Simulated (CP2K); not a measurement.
# [HO2]− (SMILES [O-]O) at HF/STO-3G, part 2 of 2

CP2K 2026.2. Earlier steps stand in the parts before.

## Step 3: The distorted shape, same level

Contents of molecule.inp:

```
&GLOBAL
 PROJECT_NAME molecule
 RUN_TYPE ENERGY
 PRINT_LEVEL MEDIUM
&END GLOBAL

&FORCE_EVAL
 METHOD QUICKSTEP
 &DFT
  BASIS_SET_FILE_NAME ./sto_3g.basis
  POTENTIAL_FILE_NAME POTENTIAL
  CHARGE -1
  &QS
   METHOD GAPW
   EPS_DEFAULT 1.0E-10
  &END QS
  # real-space grids
  &MGRID
   CUTOFF 280
   REL_CUTOFF 50
   NGRIDS 4
  &END MGRID
  &POISSON
   PERIODIC NONE
   POISSON_SOLVER WAVELET
  &END POISSON
  &SCF
   SCF_GUESS ATOMIC
   EPS_SCF 1.0E-07
   MAX_SCF 150
   ADDED_MOS 3
   &DIAGONALIZATION
    ALGORITHM STANDARD
   &END DIAGONALIZATION
   &MIXING
    METHOD DIRECT_P_MIXING
    ALPHA 0.4
   &END MIXING
  &END SCF
  # functional
  &XC
   &XC_FUNCTIONAL NONE
   &END XC_FUNCTIONAL
   &HF
    FRACTION 1
    &SCREENING
     EPS_SCHWARZ 1.0E-10
    &END SCREENING
    &MEMORY
     MAX_MEMORY 1050
    &END MEMORY
   &END HF
  &END XC
  &PRINT
   &MOMENTS
    PERIODIC F
    REFERENCE COM
    MAX_MOMENT 1
   &END MOMENTS
   &MO ON
    ENERGIES T
    OCCUPATION_NUMBERS T
    NDIGITS 6
    &EACH
     QS_SCF 0
    &END EACH
    ADD_LAST NUMERIC
   &END MO
   &LOWDIN ON
   &END LOWDIN
   &HIRSHFELD OFF
   &END HIRSHFELD
  &END PRINT
 &END DFT
 # structure
 &SUBSYS
  &CELL
   ABC 12 12 12
   PERIODIC NONE
  &END CELL
  &COORD
   O     -0.392411     1.467044    -0.050853
   O     -0.242260    -0.445880    -0.180750
   H      0.600030    -0.579720     0.261570
  &END COORD
  &TOPOLOGY
   &CENTER_COORDINATES
   &END CENTER_COORDINATES
  &END TOPOLOGY
  &KIND O
   BASIS_SET STO-3G
   POTENTIAL ALL
   LEBEDEV_GRID 194
   RADIAL_GRID 100
  &END KIND
  &KIND H
   BASIS_SET STO-3G
   POTENTIAL ALL
   LEBEDEV_GRID 194
   RADIAL_GRID 100
  &END KIND
 &END SUBSYS
&END FORCE_EVAL
```

The run is started by

```bash
OMP_NUM_THREADS=1 cp2k.psmp -i molecule.inp -o molecule.out
```

Log:

```text
CP2K| version string:                                       CP2K version 2026.2
 CP2K| Input file name                                              molecule.inp

 GLOBAL| Basis set file name                                      ./sto_3g.basis
 GLOBAL| Potential file name                                           POTENTIAL
 GLOBAL| Coordinate file name                                      __STD_INPUT__
 GLOBAL| Method name                                                        CP2K
 GLOBAL| Project name                                                   molecule
 GLOBAL| Run type                                                         ENERGY
 GLOBAL| FFT library                                                       FFTW3
 GLOBAL| Diagonalization library                                       ScaLAPACK
 GLOBAL| Global print level                                               MEDIUM
 GLOBAL| Total number of message passing processes                             1
 GLOBAL| Number of threads for this process                                    1
 GLOBAL| CPU model name                                                  UNKNOWN

 CELL| Volume [angstrom^3]:                                          1728.000000
 CELL| Vector a [angstrom]:      12.000     0.000     0.000   |a| =    12.000000
 CELL| Vector b [angstrom]:       0.000    12.000     0.000   |b| =    12.000000
 CELL| Vector c [angstrom]:       0.000     0.000    12.000   |c| =    12.000000
 CELL| Angle (b,c), alpha [degree]:                                    90.000000
 CELL| Angle (a,c), beta  [degree]:                                    90.000000
 CELL| Angle (a,b), gamma [degree]:                                    90.000000
 CELL| Numerically orthorhombic:                                             YES
 CELL| Periodicity                                                          NONE

 GENERATE|  Preliminary Number of Bonds generated:                             0
 GENERATE|  Achieved consistency in connectivity generation.

 *** WARNING in qs_environment.F:2210 :: More added MOs requested than     ***
 *** available. The full set of unoccupied MOs will be used. Use           ***
 *** 'ADDED_MOS -1' to always use all available MOs and to get rid of this ***
 *** warning.                                                              ***

 DFT| Spin restricted Kohn-Sham (RKS) calculation                            RKS
 DFT| Multiplicity                                                             1
 DFT| Number of spin states                                                    1
 DFT| Charge                                                                  -1
 DFT| Self-interaction correction (SIC)                                       NO
 DFT| Cutoffs: density                                              1.000000E-10
 DFT|          gradient                                             1.000000E-10
 DFT|          tau                                                  1.000000E-10
 DFT|          cutoff_smoothing_range                               0.000000E+00
 DFT| XC density smoothing                                                  NONE
 DFT| XC derivatives                                                          PW

 FUNCTIONAL| NO EXCHANGE-CORRELATION FUNCTIONAL USED.

 QS| Method:                                                                GAPW
 QS| Density plane wave grid type                        NON-SPHERICAL FULLSPACE
 QS| Number of grid levels:                                                    4
 QS| Density cutoff [a.u.]:                                                140.0
 QS| Multi grid cutoff [a.u.]: 1) grid level                               140.0
 QS|                           2) grid level                                46.7
 QS|                           3) grid level                                15.6
 QS|                           4) grid level                                 5.2
 QS| Grid level progression factor:                                          3.0
 QS| Relative density cutoff [a.u.]:                                        25.0
 QS| Interaction thresholds: eps_pgf_orb:                                1.0E-05
 QS|                         eps_filter_matrix:                          0.0E+00
 QS|                         eps_core_charge:                            1.0E-12
 QS|                         eps_rho_gspace:                             1.0E-10
 QS|                         eps_rho_rspace:                             1.0E-10
 QS|                         eps_gvg_rspace:                             1.0E-05
 QS|                         eps_ppl:                                    1.0E-02
 QS|                         eps_ppnl:                                   1.0E-07
 QS| GAPW|      One center basis from orbital basis primitives
 QS| GAPW|                   eps_fit:                                    1.0E-04
 QS| GAPW|                   eps_iso:                                    1.0E-12
 QS| GAPW|                   eps_svd:                                    1.0E-08
 QS| GAPW|                   eps_cpc:                                    1.0E-10
 QS| GAPW|   atom-r-grid: quadrature:                                     GC_LOG
 QS| GAPW|      atom-s-grid:  max l :                                          2
 QS| GAPW|      max_l_rho0 :                                                   2
 QS| GAPW|      At least one kind is NOT PAW, i.e. it has only soft AO
 QS| GAPW|      The NOT PAW atoms are treated fully GPW

 ATOMIC KIND INFORMATION

  1. Atomic kind: O                                     Number of atoms:       2

     Orbital Basis Set                                                    STO-3G

[... 134 lines left out ...]
  Step     Update method      Time    Convergence         Total energy    Change
[... 24 lines left out ...]
  *** SCF run converged in    21 steps ***

  Electronic density on regular grids:        -13.3293298623        4.6706701377
  Core density on regular grids:                1.0000000000      -16.0000000000
  Hard and soft densities (Lebedev):          -17.3170542288      -12.6463557234
  Total Rho_soft + Rho1_hard - Rho1_soft      -18.0000283677
  Total charge density (r-space):             -17.0000283678
  Total Rho_soft + Rho0_soft (g-space):        -1.0000284075

  Overlap energy of the core charge distribution:               0.00000005163150
  Self energy of the core charge distribution:               -147.23071441460647
  Core Hamiltonian energy:                                     -9.01926121630393
  Hartree energy:                                              38.30875298114574
  Exchange-correlation energy:                                  0.00000000000000
  Hartree-Fock Exchange energy:                               -17.55255885290071

  GAPW| Exc from hard and soft atomic rho1:                     0.00000000000000
  GAPW| local Eh = 1 center integrals:                        -12.35404674072100

  Total energy:                                              -147.84782819175487

 MO| EIGENVALUES AND OCCUPATION NUMBERS
 MO|
 MO|  Index      Eigenvalue [a.u.]        Eigenvalue [eV]             Occupation
 MO|      1             -19.729284            -536.861126               2.000000
 MO|      2             -19.655676            -534.858133               2.000000
 MO|      3              -0.781408             -21.263181               2.000000
[... 7 lines of this table left out ...]
 MO|     11               1.092290              29.722714               0.000000
 MO| Sum:                                                              18.000000
 MO| E(Fermi):            0.104426 a.u.          2.841571 eV
 MO| Band gap:            0.592492 a.u.         16.122534 eV

 !-----------------------------------------------------------------------------!
                     Mulliken Population Analysis

 #  Atom  Element  Kind  Atomic population                           Net charge
       1     O        1          8.373158                             -0.373158
       2     O        1          8.581283                             -0.581283
       3     H        2          1.045560                             -0.045560
 # Total charge                             18.000000                 -1.000000

 !-----------------------------------------------------------------------------!

 LOWDIN POPULATION ANALYSIS

 #  Atom  Element  Kind  Atomic population                           Net charge
       1     O        1          8.378380                             -0.378380
       2     O        1          8.557463                             -0.557463
       3     H        2          1.064157                             -0.064157
 # Total charge                             18.000000                 -1.000000

 ELECTRIC/MAGNETIC MOMENTS
  Reference Point [Bohr]             10.59544679     11.40189886     11.06493694
  Charges
    Electronic=    -18.00000000    Core=    17.00000000    Total=    -1.00000000
  Dipoles are based on the traditional operator.
  Dipole moment [Debye]
    X=  0.3903459E+00 Y=  0.8223537E+00 Z=  0.3027136E+00  Total=      0.9593076

 ENERGY| Total FORCE_EVAL ( QS ) energy [hartree]           -147.847828191754871

 MEMORY| Estimated peak process memory [MiB]                                 708

 -------------------------------------------------------------------------------
 ----                             MULTIGRID INFO                            ----
 -------------------------------------------------------------------------------
 count for grid        1:            487          cutoff [a.u.]          140.00
 count for grid        2:            138          cutoff [a.u.]           46.67
 count for grid        3:             31          cutoff [a.u.]           15.56
 count for grid        4:              4          cutoff [a.u.]            5.19
 total gridlevel count  :            660

 -------------------------------------------------------------------------------
 -                                                                             -
 -                                T I M I N G                                  -
 -                                                                             -
 -------------------------------------------------------------------------------
 SUBROUTINE                       CALLS  ASD         SELF TIME        TOTAL TIME
                                MAXIMUM       AVERAGE  MAXIMUM  AVERAGE  MAXIMUM
 CP2K                                 1  1.0    0.028    0.028   14.509   14.509
 qs_energies                          1  2.0    0.000    0.000   14.078   14.078
 scf_env_do_scf                       1  3.0    0.000    0.000   13.833   13.833
 scf_env_do_scf_inner_loop           21  4.0    0.001    0.001   13.833   13.833
 qs_ks_update_qs_env                 21  5.0    0.000    0.000   11.412   11.412
 rebuild_ks_matrix                   21  6.0    0.000    0.000   11.411   11.411
 qs_ks_build_kohn_sham_matrix        21  7.0    0.002    0.002   11.411   11.411
 fft_wrap_pw1pw2                    279  9.2    0.004    0.004    7.795    7.795
 pw_poisson_solve                    21  8.0    0.782    0.782    7.524    7.524
 fft_wrap_pw1pw2_140                150 10.0    0.209    0.209    7.413    7.413
 fft3d_s                            280 11.2    4.236    4.236    4.244    4.244
 ps_wavelet_solve                    21  9.0    3.054    3.054    3.164    3.164
 pw_gather_s                        152 10.8    2.625    2.625    2.625    2.625
 qs_rho_update_rho_low               22  5.0    0.000    0.000    2.552    2.552
 calculate_rho_elec                  22  6.0    0.124    0.124    2.550    2.550
 -------------------------------------------------------------------------------

 -------------------------------------------------------------------------------
```

It took 15 s on 1 thread of Arm Neoverse V2, shared host; peak memory 0.74 GiB.

## Step 4: What came out

The summary covers parts 1 to 2.

At HF/STO-3G:

```
                                                              quantity          value
                                             first shape: total energy  -147.93093 Eh
                                              first shape: HOMO energy        5.00 eV
                                              first shape: LUMO energy       26.99 eV
    first shape: HOMO–LUMO gap (to an unbound level, set by the basis)       21.99 eV
                                         distorted shape: total energy  -147.84783 Eh
                                          distorted shape: HOMO energy        2.84 eV
                                          distorted shape: LUMO energy       18.96 eV
distorted shape: HOMO–LUMO gap (to an unbound level, set by the basis)       16.12 eV
     energy change with the O1–O2 bond stretched from 1.479 to 1.923 Å       2.261 eV
```

With the O1–O2 bond stretched from 1.479 to 1.923 Å the energy rises by 2.26 eV (52 kcal/mol). The first shape isn't relaxed at this level, so the change isn't measured from a minimum. The minimal basis adds a large error of its own. The HOMO (first shape) lies at positive energy, 5.00 eV: the electron is unbound at this level or held by a compact basis; values depend on the basis. The HOMO (distorted shape) lies at positive energy, 2.84 eV: the electron is unbound at this level or held by a compact basis; values depend on the basis.
